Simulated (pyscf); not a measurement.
Optimised with ωB97X-D3(BJ)/def2-SVP in PySCF.

Problem. Estimate by transition-state theory (the high-pressure limit) the rate constant of F–C•(F)–O–SiH₃ → O=C•–F + F–SiH₃ (doublet surface; C–F, O–Si broken, F–Si formed) at 900 K, with ωB97M-D3(BJ)/def2-TZVP energies (ideal gas, 1 atm, RRHO with modes under 100 cm⁻¹ raised to 100, one conformer, R ln 2 for rigid chiral ones; no tunnelling).

Solution. The electronic barrier is 30.4 kcal/mol and the thermal terms add +1.6, so ΔG‡ = 32.0 kcal/mol. With k_BT/h = 1.88e+13 s⁻¹ and RT = 1.788 kcal/mol, k = 3.1e+05 s⁻¹. Wigner's tunnelling factor for 430i cm⁻¹ would be 1.02. A shift of 1 kcal/mol in the barrier changes k by a factor 1.7. The same reactants have a lower exit, to O=C(F)–F + SiH₃• (no saddle found, reaction energy +22.4 kcal/mol at ωB97M-D3(BJ), against +30.4 kcal/mol here). One saddle was located; it need not be the lowest between these sides.
